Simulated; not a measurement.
Relaxation of formaldehyde (multiplicity 3; pre-relaxed with PBE0/def2-TZVP). Method: frozen-core CCSD(T)/def2-TZVP, unrestricted as run.

Input:
```yaml
crystal:
  periodic: [false, false, false]
  atoms:
    - { symbol: C, position_ang: [-0.05641, 0.012012, -0.213152] }
    - { symbol: O, position_ang: [1.191495, -0.220662, 0.055096] }
    - { symbol: H, position_ang: [-0.735365, -0.803652, 0.072559] }
    - { symbol: H, position_ang: [-0.39972, 1.012402, 0.085597] }
basis:
  gaussian: { orbitals: def2-TZVP }
correlation:
  method: ccsd_t
scf:
  omitted_lower_state_checks: [cluster_reference, increment]
magnetization:
  spin_polarized: true
  initial_magnetization: 2
relax:
  f_tol: 0.004
  max_steps: 150
  escape_saddle: false
```

Output:

```
[...]
these checks for a lower state are left out or cut short: starts, cluster_reference, orbital_swaps, neighbouring_geometries, increment
integrals: 0.07 GiB planned
545 factors; integrals over basis functions are off by at most 3.3e-4 eV
mean field: 0.13 GiB planned
mean field -3097.85700825 eV, -113.8441452503 hartree, gradient 2.9e-6 eV, S^2 2.017131; 0 other end points of the search recorded, 0 dependent functions left out
2 core orbitals not correlated
reference -3097.85700825 eV, -113.8441452503 hartree; 7, 5 occupied and 65, 67 virtual orbitals, 545 factors
densities: 0.44 GiB planned
second order -8.96544247 eV of doubles, -0.00000000 eV of singles
coupled cluster: 0.32 GiB planned
cycle   1  -9.39016561 eV  change   -4.2e-1 eV  update   7.5e-2  0.43 s
cycle   2  -9.66788510 eV  change   -2.8e-1 eV  update   2.7e-2  0.41 s
cycle   3  -9.75303412 eV  change   -8.5e-2 eV  update   2.2e-2  0.41 s
cycle   4  -9.75832719 eV  change   -5.3e-3 eV  update   1.1e-2  0.41 s
cycle   5  -9.76428352 eV  change   -6.0e-3 eV  update   3.7e-3  0.41 s
cycle   6  -9.76502219 eV  change   -7.4e-4 eV  update   1.1e-3  0.40 s
cycle   7  -9.76486424 eV  change    1.6e-4 eV  update   4.0e-4  0.38 s
cycle   8  -9.76502169 eV  change   -1.6e-4 eV  update   1.6e-4  0.43 s
cycle   9  -9.76498139 eV  change    4.0e-5 eV  update   6.3e-5  0.42 s
cycle  10  -9.76498853 eV  change   -7.1e-6 eV  update   2.5e-5  0.41 s
cycle  11  -9.76500338 eV  change   -1.5e-5 eV  update   1.0e-5  0.42 s
cycle  12  -9.76500046 eV  change    2.9e-6 eV  update   4.0e-6  0.41 s
cycle  13  -9.76500063 eV  change   -1.7e-7 eV  update   1.4e-6  0.43 s
cycle  14  -9.76499891 eV  change    1.7e-6 eV  update   5.1e-7  0.42 s
perturbative tasks: 0 of 39900
perturbative tasks: 1995 of 39900
perturbative tasks: 3990 of 39900
perturbative tasks: 5985 of 39900
perturbative tasks: 7980 of 39900
perturbative tasks: 9975 of 39900
perturbative tasks: 11970 of 39900
perturbative tasks: 13965 of 39900
perturbative tasks: 15960 of 39900
perturbative tasks: 17955 of 39900
perturbative tasks: 19950 of 39900
perturbative tasks: 21945 of 39900
perturbative tasks: 23940 of 39900
perturbative tasks: 25935 of 39900
perturbative tasks: 27930 of 39900
perturbative tasks: 29925 of 39900
perturbative tasks: 31920 of 39900
perturbative tasks: 33915 of 39900
perturbative tasks: 35910 of 39900
perturbative tasks: 37905 of 39900
perturbative correction -0.33725403 eV, -0.0123938569 hartree
the calculation of the forces begins
relax step   4: F+E_penalty+E_count = -3107.95926118 eV  Δ(F+E_penalty+E_count) = -9.709e-5 eV  max|allowed force component| = 1.225e-2 eV/Å  Δτ_max = 0.0018 Å  (32 SCF iters, accepted)
these checks for a lower state are left out or cut short: starts, cluster_reference, orbital_swaps, neighbouring_geometries, increment
integrals: 0.07 GiB planned
545 factors; integrals over basis functions are off by at most 3.3e-4 eV
mean field: 0.13 GiB planned
mean field -3097.85799360 eV, -113.8441814612 hartree, gradient 2.7e-6 eV, S^2 2.017133; 0 other end points of the search recorded, 0 dependent functions left out
2 core orbitals not correlated
reference -3097.85799360 eV, -113.8441814612 hartree; 7, 5 occupied and 65, 67 virtual orbitals, 545 factors
densities: 0.44 GiB planned
second order -8.96493891 eV of doubles, -0.00000000 eV of singles
coupled cluster: 0.32 GiB planned
cycle   1  -9.38975190 eV  change   -4.2e-1 eV  update   7.5e-2  0.43 s
cycle   2  -9.66729560 eV  change   -2.8e-1 eV  update   2.7e-2  0.40 s
cycle   3  -9.75233408 eV  change   -8.5e-2 eV  update   2.2e-2  0.44 s
cycle   4  -9.75756625 eV  change   -5.2e-3 eV  update   1.1e-2  0.37 s
cycle   5  -9.76349677 eV  change   -5.9e-3 eV  update   3.7e-3  0.39 s
cycle   6  -9.76422916 eV  change   -7.3e-4 eV  update   1.1e-3  0.41 s
cycle   7  -9.76407217 eV  change    1.6e-4 eV  update   4.0e-4  0.40 s
cycle   8  -9.76422888 eV  change   -1.6e-4 eV  update   1.6e-4  0.41 s
cycle   9  -9.76418895 eV  change    4.0e-5 eV  update   6.3e-5  0.39 s
cycle  10  -9.76419571 eV  change   -6.8e-6 eV  update   2.5e-5  0.41 s
cycle  11  -9.76421051 eV  change   -1.5e-5 eV  update   1.0e-5  0.42 s
cycle  12  -9.76420757 eV  change    2.9e-6 eV  update   4.0e-6  0.41 s
cycle  13  -9.76420778 eV  change   -2.2e-7 eV  update   1.3e-6  0.40 s
cycle  14  -9.76420607 eV  change    1.7e-6 eV  update   5.1e-7  0.40 s
perturbative tasks: 0 of 39900
perturbative tasks: 1995 of 39900
perturbative tasks: 3990 of 39900
perturbative tasks: 5985 of 39900
perturbative tasks: 7980 of 39900
perturbative tasks: 9975 of 39900
perturbative tasks: 11970 of 39900
perturbative tasks: 13965 of 39900
perturbative tasks: 15960 of 39900
perturbative tasks: 17955 of 39900
perturbative tasks: 19950 of 39900
perturbative tasks: 21945 of 39900
perturbative tasks: 23940 of 39900
perturbative tasks: 25935 of 39900
perturbative tasks: 27930 of 39900
perturbative tasks: 29925 of 39900
perturbative tasks: 31920 of 39900
perturbative tasks: 33915 of 39900
perturbative tasks: 35910 of 39900
perturbative tasks: 37905 of 39900
perturbative correction -0.33707762 eV, -0.0123873740 hartree
the calculation of the forces begins
relax step   5: F+E_penalty+E_count = -3107.95927728 eV  Δ(F+E_penalty+E_count) = -1.610e-5 eV  max|allowed force component| = 1.216e-3 eV/Å  Δτ_max = 0.0009 Å  (31 SCF iters, accepted)
these checks for a lower state are left out or cut short: cluster_reference, increment
integrals: 0.07 GiB planned
545 factors; integrals over basis functions are off by at most 3.3e-4 eV
mean field: 0.13 GiB planned
mean field evaluation 64: about -3095.6881 eV, gradient 1.5e1 eV
mean field -3097.85799360 eV, -113.8441814612 hartree, gradient 2.7e-6 eV, S^2 2.017133; 4 other end points of the search recorded, 0 dependent functions left out
2 core orbitals not correlated
reference -3097.85799360 eV, -113.8441814612 hartree; 7, 5 occupied and 65, 67 virtual orbitals, 545 factors
densities: 0.44 GiB planned
second order -8.96493891 eV of doubles, -0.00000000 eV of singles
coupled cluster: 0.32 GiB planned
cycle   1  -9.38975190 eV  change   -4.2e-1 eV  update   7.5e-2  0.44 s
cycle   2  -9.66729560 eV  change   -2.8e-1 eV  update   2.7e-2  0.44 s
cycle   3  -9.75233408 eV  change   -8.5e-2 eV  update   2.2e-2  0.43 s
cycle   4  -9.75756625 eV  change   -5.2e-3 eV  update   1.1e-2  0.45 s
cycle   5  -9.76349678 eV  change   -5.9e-3 eV  update   3.7e-3  0.43 s
cycle   6  -9.76422914 eV  change   -7.3e-4 eV  update   1.1e-3  0.41 s
cycle   7  -9.76407216 eV  change    1.6e-4 eV  update   4.0e-4  0.37 s
cycle   8  -9.76422890 eV  change   -1.6e-4 eV  update   1.6e-4  0.39 s
cycle   9  -9.76418895 eV  change    4.0e-5 eV  update   6.3e-5  0.42 s
cycle  10  -9.76419572 eV  change   -6.8e-6 eV  update   2.5e-5  0.39 s
cycle  11  -9.76421050 eV  change   -1.5e-5 eV  update   1.0e-5  0.42 s
cycle  12  -9.76420755 eV  change    3.0e-6 eV  update   4.0e-6  0.41 s
cycle  13  -9.76420779 eV  change   -2.4e-7 eV  update   1.3e-6  0.42 s
cycle  14  -9.76420606 eV  change    1.7e-6 eV  update   5.1e-7  0.41 s
perturbative tasks: 0 of 39900
perturbative tasks: 1995 of 39900
perturbative tasks: 3990 of 39900
perturbative tasks: 5985 of 39900
perturbative tasks: 7980 of 39900
perturbative tasks: 9975 of 39900
perturbative tasks: 11970 of 39900
perturbative tasks: 13965 of 39900
perturbative tasks: 15960 of 39900
perturbative tasks: 17955 of 39900
perturbative tasks: 19950 of 39900
perturbative tasks: 21945 of 39900
perturbative tasks: 23940 of 39900
perturbative tasks: 25935 of 39900
perturbative tasks: 27930 of 39900
perturbative tasks: 29925 of 39900
perturbative tasks: 31920 of 39900
perturbative tasks: 33915 of 39900
perturbative tasks: 35910 of 39900
perturbative tasks: 37905 of 39900
perturbative correction -0.33707762 eV, -0.0123873740 hartree
the calculation of the forces begins
Total energy: -3107.95927728 eV, -114.2153967895 hartree
Atom 0 at    -0.066086     0.013776    -0.213826 Å, force     0.000888    -0.000168     0.000130 eV/Å
Atom 1 at     1.198818    -0.221987     0.056820 Å, force     0.000567    -0.000121    -0.000191 eV/Å
Atom 2 at    -0.735039    -0.808302     0.071998 Å, force    -0.000908    -0.000927     0.000022 eV/Å
Atom 3 at    -0.397692     1.016613     0.085108 Å, force    -0.000547     0.001216     0.000038 eV/Å
Dipole moment:    -0.268189     0.048759     0.113658 e Å
Checks for a lower state left out: cluster_reference, increment
```

Vibrations at the relaxed geometry, end of the output:

```
perturbative tasks: 17955 of 39900
perturbative tasks: 19950 of 39900
perturbative tasks: 21945 of 39900
perturbative tasks: 23940 of 39900
perturbative tasks: 25935 of 39900
perturbative tasks: 27930 of 39900
perturbative tasks: 29925 of 39900
perturbative tasks: 31920 of 39900
perturbative tasks: 33915 of 39900
perturbative tasks: 35910 of 39900
perturbative tasks: 37905 of 39900
perturbative correction -0.33696462 eV, -0.0123832213 hartree
the calculation of the forces begins
Total energy: -3107.95927740 eV, -114.2153967940 hartree
Atom 0 at    -0.066086     0.013776    -0.213826 Å, force     0.000889    -0.000165     0.000131 eV/Å
Atom 1 at     1.198818    -0.221987     0.056820 Å, force     0.000570    -0.000104    -0.000191 eV/Å
Atom 2 at    -0.735039    -0.808302     0.071998 Å, force    -0.000927    -0.000934     0.000023 eV/Å
Atom 3 at    -0.397692     1.016613     0.085108 Å, force    -0.000532     0.001203     0.000038 eV/Å
Dipole moment:    -0.268189     0.048759     0.113658 e Å
Vibrations: 773.87 888.66 1258.96 1322.13 2972.55 3082.58 cm⁻¹, zero-point energy 0.638441 eV
Checks for a lower state left out: cluster_reference, increment
```

Outcome: the intended bonds are there; minimum. At this level the state lies 73.3 kcal/mol above the end found at multiplicity 1. <S²> of the reference = 2.02. Bonds are judged by distance (1.2 times the sum of covalent radii, 1.32 for bridging hydrogen, 1.5 where pieces are held stiffly; atoms across a flat four-ring of two O, N, S or halogen bridges, and doubly bridged s-block atoms, are not joined).
